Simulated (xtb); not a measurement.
H₃N, charge -1, doublet, at the geometry of the source list (a state made from the parent by changing its charge; the spin is typed, not shown lowest); xtb with GFN2-xTB.

Here is a job for xtb.
```
$ xtb mol.xyz --gfn 2 --chrg -1 --uhf 1 --etemp 3000 --json

# file mol.xyz
4

N      0.00090000    -0.00390000     0.27590000
H     -0.58120000    -0.74240000    -0.10050000
H     -0.35390000     0.87610000    -0.07850000
H      0.93420000    -0.12990000    -0.09690000
```

Task: Write the output that xtb gives for this input, abridged.

Result: 
```
   ID    Z sym.   atoms
    1    7 N      1
    2    1 H      2-4

           -------------------------------------------------
          |                Calculation Setup                |
           -------------------------------------------------

           -------------------------------------------------
          |                 G F N 2 - x T B                 |
           -------------------------------------------------

          ...................................................
          :                      SETUP                      :
          :.................................................:
          :  # basis functions                   7          :
          :  # atomic orbitals                   7          :
          :  # shells                            5          :
          :  # electrons                         9          :
          :  max. iterations                   250          :
          :  Hamiltonian                  GFN2-xTB          :
          :  restarted?                      false          :
          :  GBSA solvation                  false          :
          :  PC potential                    false          :
          :  electronic temp.         3000.0000000     K    :
          :  accuracy                    1.0000000          :
          :  -> integral cutoff          0.2500000E+02      :
          :  -> integral neglect         0.1000000E-07      :
          :  -> SCF convergence          0.1000000E-05 Eh   :
          :  -> wf. convergence          0.1000000E-03 e    :
          :  Broyden damping             0.4000000          :
          :  net charge                         -1          :
          :  unpaired electrons                  1          :
          ...................................................

 iter      E             dE          RMSdq      gap      omega  full diag
   1     -4.2170174 -0.421702E+01  0.730E+00    4.38       0.0  T
   2     -4.2672258 -0.502084E-01  0.228E+00    4.13       1.0  T
   3     -4.2697060 -0.248021E-02  0.808E-01    4.09       1.0  T
   4     -4.2697087 -0.267962E-05  0.105E-01    4.09       1.0  T
   5     -4.2697185 -0.973588E-05  0.336E-02    4.10       1.5  T
   6     -4.2697194 -0.962660E-06  0.184E-03    4.10      27.2  T
   7     -4.2697194 -0.338062E-08  0.115E-04    4.10     433.0  T
   8     -4.2697194 -0.161471E-11  0.349E-06    4.10   14337.6  T

   *** convergence criteria satisfied after 8 iterations ***

         :::::::::::::::::::::::::::::::::::::::::::::::::::::
         ::                     SUMMARY                     ::
         :::::::::::::::::::::::::::::::::::::::::::::::::::::
         :: total energy              -4.213664177106 Eh    ::
         :: gradient norm              0.480582154197 Eh/a0 ::
         :: HOMO-LUMO gap              4.095901311082 eV    ::
         ::.................................................::
         :: SCC energy                -4.269719429418 Eh    ::
         :: -> isotropic ES            0.200872590911 Eh    ::
         :: -> anisotropic ES         -0.026988467927 Eh    ::
         :: -> anisotropic XC          0.005608058336 Eh    ::
         :: -> dispersion             -0.001011515807 Eh    ::
         :: repulsion energy           0.056055252312 Eh    ::
         :: add. restraining           0.000000000000 Eh    ::
         :: total charge              -1.000000000814 e     ::
         :::::::::::::::::::::::::::::::::::::::::::::::::::::

           -------------------------------------------------
          |                Property Printout                |
           -------------------------------------------------

    * Orbital Energies and Occupations

         #    Occupation            Energy/Eh            Energy/eV
      -------------------------------------------------------------
         1        2.0000           -0.2779326              -7.5629
         2        2.0000           -0.1989939              -5.4149
         3        2.0000           -0.1989893              -5.4148
         4        2.0000           -0.0571328              -1.5547
         5        0.9995            0.3612306               9.8296 (HOMO)
         6        0.0003            0.5117522              13.9255 (LUMO)
         7        0.0003            0.5117758              13.9261
      -------------------------------------------------------------
                  HL-Gap            0.1505216 Eh            4.0959 eV
             Fermi-level            0.2926262 Eh            7.9628 eV

     #   Z          covCN         q      C6AA      α(0)
     1   7 N        2.580    -0.631    37.700     9.119
     2   1 H        0.860    -0.123     6.484     3.989
     3   1 H        0.860    -0.123     6.483     3.989
     4   1 H        0.860    -0.123     6.483     3.989

 Mol. C6AA /au·bohr⁶  :        189.198914
 Mol. C8AA /au·bohr⁸  :       3058.195052
 Mol. α(0) /au        :         21.084907

Wiberg/Mayer (AO) data.
largest (>0.10) Wiberg bond orders for each atom

 ---------------------------------------------------------------------------
     #   Z sym  total        # sym  WBO       # sym  WBO       # sym  WBO
 ---------------------------------------------------------------------------
     1   7 N    2.492 --     3 H    0.831     4 H    0.831     2 H    0.831
     2   1 H    0.956 --     1 N    0.831
     3   1 H    0.956 --     1 N    0.831
     4   1 H    0.956 --     1 N    0.831
 ---------------------------------------------------------------------------

Topologies differ in total number of bonds
Writing topology from bond orders to xtbtopo.mol

molecular dipole:
                 x           y           z       tot (Debye)
 q only:       -0.001       0.004      -0.265
   full:       -0.002       0.007      -0.467       1.188
molecular quadrupole (traceless):
                xx          xy          yy          xz          yz          zz
 q only:       -0.202      -0.000      -0.202       0.002      -0.009       0.404
  q+dip:       -0.261      -0.000      -0.261       0.003      -0.011       0.521
   full:        0.073      -0.000       0.073      -0.001       0.003      -0.145

           -------------------------------------------------
          | TOTAL ENERGY               -4.213664177106 Eh   |
          | GRADIENT NORM               0.480582154197 Eh/α |
          | HOMO-LUMO GAP               4.095901311082 eV   |
           -------------------------------------------------

normal termination of xtb
```
